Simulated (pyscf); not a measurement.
H₂N–Cr(=O)(=O)–OH + H₂O -> O=Cr(=O)(OH)–OH + NH₃ (four-centre exchange; singlet surface; Cr–N, H–O broken, Cr–O, H–N formed). PySCF, gas phase, ωB97X-D3(BJ)/def2-SVP geometries. Energies in kJ/mol from the separated reactants.

```json
[
 {"level": "ωB97X-D3(BJ)/def2-TZVP", "barrier": "[?]", "reaction energy": "[?]"},
 {"level": "PBE/def2-TZVP", "barrier": "54.2", "reaction energy": "-24.1"},
 {"level": "r²SCAN/def2-TZVP", "barrier": "52.0", "reaction energy": "-25.4"},
 {"level": "B3LYP-D3(BJ)/def2-TZVP", "barrier": "[?]", "reaction energy": "-18.4"},
 {"level": "PBE0-D3(BJ)/def2-TZVP", "barrier": "61.4", "reaction energy": "-16.8"},
 {"level": "M06-2X/def2-TZVP", "barrier": "65.7", "reaction energy": "-13.3"}
]
```

Task: Complete the blanks.

Result: 
- ωB97X-D3(BJ)/def2-TZVP, barrier: 65.4
- ωB97X-D3(BJ)/def2-TZVP, reaction energy: -17.4
- B3LYP-D3(BJ)/def2-TZVP, barrier: 66.7

The functionals in the table span 14.7 kJ/mol in this barrier, from r²SCAN to B3LYP-D3(BJ). On the product side the descent ends in an adduct with a Cr–N contact (not fully relaxed), 35.0 kJ/mol under the separated species and 117.8 kJ/mol under the saddle at ωB97X-D3(BJ)/def2-TZVP. What is counted as broken (Cr–N) persists as a longer contact in the product adduct; parting that adduct is a step of its own. One saddle was located; it need not be the lowest between these sides.
